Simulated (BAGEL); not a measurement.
**C2H5NO (SMILES C/C=N/O): RI-MP2/def2-SVP (density fitting with qzvpp-jkfit)**

What is the energy change on altering one bond length of C2H5NO at RI-MP2/def2-SVP (density fitting with qzvpp-jkfit)? 

The results are computed with BAGEL 1.2.2.

2 further runs of the same task are left out: 2 set aside as unsound or not needed. Runs told in other sessions of the task aren't counted.

## Step 1: The structure to begin with

C2H5NO: 9 atoms, total charge 0, spin state singlet. As SMILES, `C/C=N/O`. The coordinates come from a GFN2-xTB relaxation. This is one conformer, not always the lowest.

Bond lengths: C1–C2 1.484 Å, C2–N3 1.260 Å, N3–O4 1.395 Å, C1–H5 1.089 Å, C1–H6 1.086 Å, C1–H7 1.089 Å, C2–H8 1.092 Å, O4–H9 0.967 Å. Some angles: C1–C2–N3 120.0°, C2–N3–O4 115.7°, C1–C2–H8 117.8°, N3–C2–H8 122.2°, C2–C1–H5 109.7°, C2–C1–H6 110.3°, C2–C1–H7 109.8°, N3–O4–H9 104.2°, H5–C1–H6 109.6°, H5–C1–H7 107.9°.

## Step 2: A single-point energy at RI-MP2/def2-SVP (density fitting with qzvpp-jkfit)

Contents of input.json:

```json
{ "bagel" : [

{
  "title" : "molecule",
  "basis" : "svp",
  "df_basis" : "qzvpp-jkfit",
  "angstrom" : "true",
  "geometry" : [
    { "atom" : "C", "xyz" : [      -0.999910,       0.591080,       0.691300 ] },
    { "atom" : "C", "xyz" : [      -0.180670,      -0.227120,      -0.236240 ] },
    { "atom" : "N", "xyz" : [       1.076220,      -0.144370,      -0.206960 ] },
    { "atom" : "O", "xyz" : [       1.757500,      -0.948700,      -1.120260 ] },
    { "atom" : "H", "xyz" : [      -1.610720,      -0.060600,       1.314540 ] },
    { "atom" : "H", "xyz" : [      -0.358960,       1.201220,       1.321310 ] },
    { "atom" : "H", "xyz" : [      -1.670660,       1.233610,       0.122110 ] },
    { "atom" : "H", "xyz" : [      -0.703640,      -0.887990,      -0.929880 ] },
    { "atom" : "H", "xyz" : [       2.690850,      -0.757130,      -0.955920 ] }
  ]
},

{ "title" : "hf" },

{ "title" : "mp2", "ncore" : 4 }

]}
```

Launch:

```bash
$ BAGEL_NUM_THREADS=1 BAGEL input.json > input.out
```

The program printed:

```text
* using 1 threads per process

  ===============================================================
  ===============================================================

  *** Geometry ***

  { "atom" : "C", "xyz" : [     -1.889556,      1.116979,      1.306368 ] },
  { "atom" : "C", "xyz" : [     -0.341417,     -0.429195,     -0.446429 ] },
  { "atom" : "N", "xyz" : [      2.033761,     -0.272820,     -0.391098 ] },
  { "atom" : "O", "xyz" : [      3.321194,     -1.792783,     -2.116985 ] },
  { "atom" : "H", "xyz" : [     -3.043820,     -0.114517,      2.484121 ] },
  { "atom" : "H", "xyz" : [     -0.678336,      2.269977,      2.496914 ] },
  { "atom" : "H", "xyz" : [     -3.157090,      2.331185,      0.230754 ] },
  { "atom" : "H", "xyz" : [     -1.329687,     -1.678058,     -1.757219 ] },
  { "atom" : "H", "xyz" : [      5.084970,     -1.430768,     -1.806427 ] },

  Number of auxiliary basis functions:      394

  Since a DF basis is specified, we compute 2- and 3-index integrals:
    o Being stored without compression. Storage requirement is 0.021 GB

  Number of basis functions:       81
  Number of electrons      :       32

    * METHOD: MOLECULE                             0.15

  *** RHF ***

  === Nuclear Repulsion ===
   117.5378855714

      * DIIS with orbital gradients will be used.

  === RHF iteration (svp) ===
      0       -207.58785909          0.01544995           0.03
      1       -207.70177387          0.00727816           0.03
      2       -207.72466800          0.00193243           0.03
      3       -207.72674735          0.00064918           0.03
      4       -207.72696874          0.00012848           0.03
      5       -207.72699092          0.00004554           0.03
      6       -207.72699413          0.00001140           0.03
      7       -207.72699432          0.00000359           0.03
      8       -207.72699433          0.00000111           0.03
      9       -207.72699434          0.00000042           0.03
     10       -207.72699434          0.00000019           0.03
     11       -207.72699434          0.00000006           0.03
     12       -207.72699434          0.00000002           0.03
     13       -207.72699434          0.00000001           0.03
    * SCF iteration converged.

    * Permanent dipole moment:
           (    0.329925,    -0.120020,    -0.147252) a.u.

    * METHOD: HF                                   0.56

  *** RHF ***

  === Nuclear Repulsion ===
   117.5378855714

      * DIIS with orbital gradients will be used.

  === RHF iteration (svp) ===
      0       -207.72699434          0.00000000           0.03
    * SCF iteration converged.

    * Permanent dipole moment:
           (    0.329925,    -0.120019,    -0.147252) a.u.

  === DF-MP2 calculation ===

    * freezing 4 orbitals
    * 3-index integral transformation done
    * assembly done

      MP2 correlation energy:   -0.6274165815      0.03

      MP2 total energy:       -208.3544109170

    * METHOD: MP2                                  0.10

  ===============================================================
```

It took 0.95 s on 1 thread of Arm Neoverse V1, shared host; peak memory 0.093 GiB.

## Step 3: The distorted shape, same level

Contents of input.json:

```json
{ "bagel" : [

{
  "title" : "molecule",
  "basis" : "svp",
  "df_basis" : "qzvpp-jkfit",
  "angstrom" : "true",
  "geometry" : [
    { "atom" : "C", "xyz" : [   -1.320375,    0.286020,    0.376305 ] },
    { "atom" : "C", "xyz" : [   -0.501135,   -0.532180,   -0.551235 ] },
    { "atom" : "N", "xyz" : [    0.755755,   -0.449430,   -0.521955 ] },
    { "atom" : "O", "xyz" : [    1.437035,   -1.253760,   -1.435255 ] },
    { "atom" : "H", "xyz" : [   -1.931185,   -0.365660,    0.999545 ] },
    { "atom" : "H", "xyz" : [   -0.358960,    1.201220,    1.321310 ] },
    { "atom" : "H", "xyz" : [   -1.991125,    0.928550,   -0.192885 ] },
    { "atom" : "H", "xyz" : [   -1.024105,   -1.193050,   -1.244875 ] },
    { "atom" : "H", "xyz" : [    2.370385,   -1.062190,   -1.270915 ] }
  ]
},
{
  "title" : "hf"
},
{
  "title" : "mp2",
  "ncore" : 4
}

]}
```

Launch:

```bash
$ BAGEL_NUM_THREADS=1 BAGEL input.json > input.out
```

The program printed:

```text
* using 1 threads per process

  ===============================================================
  ===============================================================

  *** Geometry ***

  { "atom" : "C", "xyz" : [     -2.495147,      0.540499,      0.711113 ] },
  { "atom" : "C", "xyz" : [     -0.947008,     -1.005674,     -1.041683 ] },
  { "atom" : "N", "xyz" : [      1.428170,     -0.849300,     -0.986352 ] },
  { "atom" : "O", "xyz" : [      2.715603,     -2.369263,     -2.712239 ] },
  { "atom" : "H", "xyz" : [     -3.649411,     -0.690997,      1.888866 ] },
  { "atom" : "H", "xyz" : [     -0.678336,      2.269977,      2.496914 ] },
  { "atom" : "H", "xyz" : [     -3.762681,      1.754705,     -0.364500 ] },
  { "atom" : "H", "xyz" : [     -1.935278,     -2.254538,     -2.352473 ] },
  { "atom" : "H", "xyz" : [      4.479378,     -2.007248,     -2.401681 ] },

  Number of auxiliary basis functions:      394

  Since a DF basis is specified, we compute 2- and 3-index integrals:
    o Being stored without compression. Storage requirement is 0.021 GB

  Number of basis functions:       81
  Number of electrons      :       32

    * METHOD: MOLECULE                             0.15

  *** RHF ***

  === Nuclear Repulsion ===
   115.9776012853

      * DIIS with orbital gradients will be used.

  === RHF iteration (svp) ===
      0       -207.49601321          0.01528056           0.03
      1       -207.61406424          0.00754122           0.03
      2       -207.63914805          0.00186306           0.03
      3       -207.64141387          0.00065723           0.03
      4       -207.64166486          0.00016617           0.03
      5       -207.64170266          0.00006373           0.03
      6       -207.64170896          0.00002169           0.03
      7       -207.64170955          0.00000736           0.03
      8       -207.64170960          0.00000210           0.03
      9       -207.64170961          0.00000118           0.03
     10       -207.64170961          0.00000034           0.03
     11       -207.64170961          0.00000016           0.03
     12       -207.64170961          0.00000005           0.03
     13       -207.64170961          0.00000002           0.03
     14       -207.64170961          0.00000001           0.03
    * SCF iteration converged.

    * Permanent dipole moment:
           (    0.378042,     0.012577,    -0.005811) a.u.

    * METHOD: HF                                   0.61

  *** RHF ***

  === Nuclear Repulsion ===
   115.9776012853

      * DIIS with orbital gradients will be used.

  === RHF iteration (svp) ===
      0       -207.64170961          0.00000000           0.03
    * SCF iteration converged.

    * Permanent dipole moment:
           (    0.378042,     0.012577,    -0.005811) a.u.

  === DF-MP2 calculation ===

    * freezing 4 orbitals
    * 3-index integral transformation done
    * assembly done

      MP2 correlation energy:   -0.6345014926      0.03

      MP2 total energy:       -208.2762111004

    * METHOD: MP2                                  0.11

  ===============================================================
```

It took 1 s on 1 thread of Arm Neoverse V1, shared host; peak memory 0.093 GiB.

## Step 4: Outcome

Level: RI-MP2/def2-SVP (density fitting with qzvpp-jkfit), 4 core orbitals frozen.

```
                                                         quantity          value
                                        first shape: total energy  -208.35441 Eh
         first shape: correlation energy (4 core orbitals frozen)     -627.4 mEh
                                    distorted shape: total energy  -208.27621 Eh
     distorted shape: correlation energy (4 core orbitals frozen)     -634.5 mEh
energy change with the C1–H6 bond stretched from 1.086 to 1.629 Å       2.128 eV
```

In words: One bond (distorted shape) is far stretched, which a spin-restricted single reference describes badly; perturbation theory on it can break down and give far too much correlation. With the C1–H6 bond stretched from 1.086 to 1.629 Å the energy rises by 2.13 eV (49 kcal/mol). The first shape isn't relaxed at this level, so the change isn't measured from a minimum. A restricted reference can't describe the breaking bond well at this length.
